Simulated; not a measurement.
**Ligand exchange: MgHF + C4H10S → MgH(SH) + C4H9F**

Species: MgHF `[F][MgH]`, singlet; C4H10S (1-butanethiol) `CCCCS`, singlet; MgH(SH), singlet; C4H9F (1-fluorobutane) `CCCCF`, singlet. The partners trade F for SH: Mg–F and C–SH bonds give way to Mg–SH and C–F.

Shapes, held fixed at every level: PBE0-D4/def2-TZVP. Flexible molecules stand in one conformer, not always the lowest. Programs: an electronic-structure code. The zero-point and thermal change to 298 K, harmonic and unscaled (PBE0-D4/def2-TZVP), is -0.6 kJ/mol.

| level | kind | ΔH(298 K) (kJ/mol) | less CCSD(T)/def2-TZVPP |
| --- | --- | --- | --- |
| PBE-D4/def2-TZVPP | GGA | +72.1 | -1.3 |
| BHLYP-D4/def2-TZVPP | global hybrid | +68.4 | -5.0 |
| wB97M-V/def2-TZVPP | range-separated hybrid | +71.9 | -1.5 |
| wB97X-V/def2-TZVPP | range-separated hybrid | +71.0 | -2.4 |
| MP2/def2-TZVPP | perturbation theory | +86.0 | +12.6 |
| CCSD/def2-SVP | coupled cluster or CI | +73.4 | 0.0 |
| CCSD/def2-TZVPP | coupled cluster or CI | +71.5 | -1.9 |
| CCSD(T)/def2-TZVPP | coupled cluster or CI | +73.4 | 0.0 |

The highest level, CCSD(T)/def2-TZVPP, gives ΔH(298 K) = +73.4 kJ/mol; the levels span +68.4 to +86.0. The column of differences is taken from that level and isn't an error. No measured value is set beside it here. Outer-core shells of Mg are correlated in most correlated rows, in sets that cover them unevenly.

Timing: 28 timed runs behind this (inputs of 3 to 15 atoms) took 0.3 s to 18 min of wall time each (median 3.7 s), on 2 to 4 threads of Arm Neoverse V1 (where recorded). For example: PBE-D4/def2-TZVPP single point (4 runs), 0.45 to 3.8 s each; CCSD(T)/def2-TZVPP single point (4 runs), 1 s to 18 min each. The times give a sense of scale, and aren't a controlled comparison. Some hosts were shared, and the program was a development build.
